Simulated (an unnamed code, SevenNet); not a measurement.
# How the equilibrium lattice constant a of rock-salt LiI moves with the method

No measured value is used here.

```json
[
 {"level (code)": "SevenNet-0 (SevenNet)", "value (Å)": "[?]"},
 {"level (code)": "LDA (unnamed code)", "value (Å)": "5.805"},
 {"level (code)": "PBE (unnamed code)", "value (Å)": "6.020"},
 {"level (code)": "HSE06 (unnamed code)", "value (Å)": "5.985"}
]
```

Task: What belongs in the gaps?

Result: 
- SevenNet-0 (SevenNet), value (Å): 6.025

Cutoffs and k meshes differ between the levels. The unnamed code's density-functional and Hartree–Fock values are scalar-relativistic unless marked +SOC, with PAW data made under PBE.

Machine-learned potentials (SevenNet-0) are trained on DFT data, which may include these solids.

The unnamed code is a program for electronic structure.
